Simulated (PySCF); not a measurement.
Molecule: cis-1-Chloro-2-Fluoroethylene (F/C=C\Cl, C$_{2}$H$_{2}$ClF).

Atom-mapped SMILES (the numbers label the heavy atoms): `[F:1]/[CH:2]=[CH:3]\[Cl:4]` (H(Xn): hydrogen on atom n).

Spin–spin couplings on one PBE0-D3(BJ)/def2-SVP geometry, PySCF 2.14, gas phase, non-relativistic, equivalent pairs averaged; isotopes ¹⁹F, ¹³C, ¹H; basis pcJ-1.

How do the couplings (Hz) change with the functional? Times are CPU seconds on shared hosts with different chips, so compare them loosely.

## Answers


```
functional  functions  ¹J(F1,C2)  ¹J(C2,H(C2))  ¹J(C3,H(C3))  ¹J(C2,C3)  ²J(F1,H(C2))  ²J(C3,H(C2))  ²J(C2,H(C3))  core-s
       LDA        132     -351.4         164.9         163.9       76.1          62.9          27.6          19.0     4.9
       PBE        132     -366.4         192.5         190.6       91.8          73.7          29.0          19.6     7.7
       KT2        132     -373.7         209.1         208.2       77.8          78.1          34.2          23.4     7.8
     B3LYP        132     -345.7         210.4         208.1      103.1          82.8          26.6          18.2      10
      PBE0        132     -344.1         200.1         197.7      101.1          79.4          24.3          16.0     7.4
     B97-2        132     -328.9         192.2         189.4       99.0          72.0          24.2          16.2     7.2
 BHandHLYP        132     -322.4         227.6         224.8      123.1          95.4          19.6          12.2     7.7
 CAM-B3LYP        132     -335.4         208.4         205.6      103.3          82.8          24.8          16.9     9.2
``` Left out for a near triplet instability: HF/pcJ-1.

Hardware used for the timed runs behind this: one thread of Arm Neoverse V1 (where recorded). Some machines were shared with other jobs.
